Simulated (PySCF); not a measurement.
Can point charges reproduce the dipole moment of `O[C@H]1CC=C1F`?

Coordinates (PBE0-D3(BJ)/def2-SVP, Å) and charges (e) from the PBE0/pcSseg-1 density (PySCF):

```csv
atom,x,y,z,Mulliken,IAO,Hirshfeld,ESP-fitted
O1,1.592,-0.864,0.473,-0.4241,-0.5358,-0.2242,-0.6235
C2,0.627,-0.256,-0.328,+0.0018,+0.0731,+0.0348,+0.2734
C3,-0.820,-0.751,-0.046,-0.1280,-0.2471,-0.0710,-0.1584
C4,-1.177,0.689,0.268,-0.2331,-0.2119,-0.0687,-0.2834
C5,0.085,1.086,0.083,+0.2943,+0.2535,+0.0658,+0.1596
F6,0.708,2.246,0.176,-0.2483,-0.2492,-0.0832,-0.1613
H7,2.429,-0.407,0.335,+0.2338,+0.3568,+0.1706,+0.4135
H8,0.888,-0.310,-1.405,+0.1197,+0.1196,+0.0352,+0.0103
H9,-0.840,-1.439,0.813,+0.1483,+0.1501,+0.0434,+0.1223
H10,-1.335,-1.213,-0.904,+0.1352,+0.1345,+0.0408,+0.0722
H11,-2.113,1.190,0.518,+0.1005,+0.1564,+0.0566,+0.1754
```

Problem. What dipole does each set of charges give (1 e·Å = 4.803 D), and what does the density give?

Solution. The full density gives (-0.06, -0.08, -1.04) D, 1.04 D in size; dipole vectors point from the negative to the positive end.

```
    scheme     μx     μy     μz  size (D)  share of the full size (%)  angle to the full dipole (°)
  Mulliken  -1.39  -1.57  -1.52      2.59                         248                            49
       IAO  -0.84  -0.84  -1.50      1.91                         184                            33
 Hirshfeld  -0.07  -0.24  -0.51      0.57                          54                            21
ESP-fitted  -0.07  -0.11  -1.05      1.06                         102                             2
```

Problem. Which set comes closest?

Solution. Length of the difference vector: ESP-fitted 0.04 D, Hirshfeld 0.55 D, IAO 1.19 D, Mulliken 2.06 D. Closest: ESP-fitted. ESP charges are fitted to the potential around the molecule, whose slowest-falling term is the dipole's. The schemes that divide the density aren't constrained to reproduce the dipole.

Problem. What is left for the Hirshfeld atoms' own dipoles?

Solution. The shares of the density sum to the whole, so what Σ q r misses lies in dipoles about the nuclei. The atomic dipoles sum to (-0.06, -0.08, -1.04) − (-0.07, -0.24, -0.51) = (0.01, 0.16, -0.53) D, 0.55 D in size.

Problem. With the origin at the mean of the coordinates, (0.004, -0.003, -0.001) Å, which are the largest single terms, by size, of the IAO dipole along the direction of the full one?

Solution. O1 +1.27, H8 +0.79, H7 -0.74, H10 +0.68, H9 -0.48 D; all 11 atoms together +1.60 D. The single terms depend on the origin, their sum doesn't.

Problem. Give the size of the full dipole in other units.

Solution. 1.04 D = 0.410 au = 0.217 e·Å = 3.48 × 10⁻³⁰ C·m.

The structure is a single PBE0-D3(BJ)/def2-SVP conformer in the gas phase; no vibrational or solvent corrections.

Shape of the structure used: `[OH:1][C@H:2]1[CH2:3][CH:4]=[C:5]1[F:6]`: H–O1–C2–C3 -171°.

Run time: the PBE0/pcSseg-1 NMR shielding run behind this (11 atoms in its input) took 8.6 s of wall time on one thread (processor not recorded).
